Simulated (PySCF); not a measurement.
Molecule: SMILES C=CC1C=C1, C5H6.

Cartesian coordinates in Å; atom numbers follow the order of the lines, from 1:
```xyz
11

C     1.9167    0.1771   -0.2404
C     0.7395    0.0072    0.3671
C    -0.5653   -0.0882   -0.3270
C    -1.8353    0.3804    0.3379
C    -1.6950   -0.9039    0.2499
H     1.9863    0.2589   -1.3301
H     2.8497    0.2404    0.3245
H     0.6998   -0.0714    1.4614
H    -0.4842   -0.0041   -1.4235
H    -2.4023    1.2522    0.6544
H    -2.0565   -1.9117    0.4379
```

Spin–spin couplings on one PBE0-D3(BJ)/def2-SVP geometry, PySCF 2.14.0 with density-fitted response routines, gas phase, non-relativistic, equivalent pairs averaged (without the spin–dipole term); isotopes 13C, 1H; functional B3LYP.

How do the couplings (Hz) change with the basis set? Times are CPU seconds on shared hosts with different chips, so compare them loosely. Far from the basis limit: 6-31G*, pcJ-0, 6-31G-J, def2-TZVP, cc-pVTZ.

Answers


```
basis set  functions  1J(C4,H10)  1J(C3,H9)  1J(C1,H7)  1J(C1,H6)  1J(C2,H8)  1J(C1,C2)  1J(C2,C3)  core-s
   6-31G*         82       218.7      170.4      168.6      164.7      158.0       87.3       70.6     3.6
    pcJ-0         83       221.5      152.5      149.2      143.5      141.7       57.4       44.8     4.2
  6-31G-J         84       250.5      179.4      174.3      168.6      163.0       77.0       59.1     4.7
def2-TZVP        191       230.8      166.8      161.1      155.0      152.0       74.7       57.3      15
    pcJ-1        195       242.3      172.7      169.8      163.2      158.2       76.4       58.0      14
  cc-pVTZ        234       227.5      158.2      153.9      148.1      144.1       78.9       48.3      19
```

The Fermi-contact term samples the wavefunction at the nucleus, which is why sets with added tight s functions (names with J) are made for couplings.
